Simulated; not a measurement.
PdS (P4₂/m, No. 84), treated with PBE (PAW).

Settings: plane-wave cutoff 520 eV, scalar-relativistic PAW data made under PBE.

Cell (relaxed at this level):

```cif
data_Pd8S8
_chemical_formula_sum 'Pd8 S8'
_space_group_name_H-M_alt 'P 1'
_space_group_IT_number 1
_cell_length_a 6.51133
_cell_length_b 6.51133
_cell_length_c 6.66892
_cell_angle_alpha 90.000
_cell_angle_beta 90.000
_cell_angle_gamma 90.000
loop_
_space_group_symop_operation_xyz
  'x, y, z'
loop_
_atom_site_label
_atom_site_type_symbol
_atom_site_fract_x
_atom_site_fract_y
_atom_site_fract_z
_atom_site_occupancy
Pd1 Pd 0.00000 0.50000 0.00000 1
Pd2 Pd 0.50000 0.00000 0.50000 1
Pd3 Pd 0.00000 0.00000 0.25000 1
Pd4 Pd 0.00000 0.00000 0.75000 1
Pd5 Pd 0.46927 0.25721 0.00000 1
Pd6 Pd 0.53073 0.74279 0.00000 1
Pd7 Pd 0.74279 0.46927 0.50000 1
Pd8 Pd 0.25721 0.53073 0.50000 1
S1 S 0.19335 0.30749 0.22775 1
S2 S 0.80665 0.69251 0.22775 1
S3 S 0.69251 0.19335 0.72775 1
S4 S 0.30749 0.80665 0.72775 1
S5 S 0.80665 0.69251 0.77225 1
S6 S 0.19335 0.30749 0.77225 1
S7 S 0.30749 0.80665 0.27225 1
S8 S 0.69251 0.19335 0.27225 1
```

Q: Predict the bulk modulus and pressure derivative B′ of the bulk modulus.

A: 
* **bulk modulus**: 113 GPa
* **pressure derivative B′ of the bulk modulus**: 5.3

Note: the run has no spin polarisation, so it can have missed a magnetic state; the bulk modulus comes from volumes at which shape and atoms were relaxed.

The computed numbers hold no vibrational or temperature effects.

The program is an electronic-structure code.
